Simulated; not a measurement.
We consider CsCl-type TlCl, described by r²SCANh (plane waves, PAW).

Settings: plane-wave cutoff 520 eV, 8×8×8 k mesh, Fermi–Dirac smearing 0.01 eV, scalar-relativistic PAW data made under PBE.

Properties against volume:

```csv
V (Å³/atom),P (GPa),direct gap at Γ (eV),smallest gap on the k mesh (eV)
26.896,1.63,10.770,2.873
27.605,0.75,10.706,2.948
28.267,0.05,10.647,3.013
29.020,-0.65,10.531,3.082
29.728,-1.20,10.322,3.142
```

The fundamental gap (3.02 eV at the equilibrium volume, on the SCF mesh) lies elsewhere than Γ–Γ.

Spin–orbit coupling is not included; with these elements it can move the gap by several tenths of an eV or more.
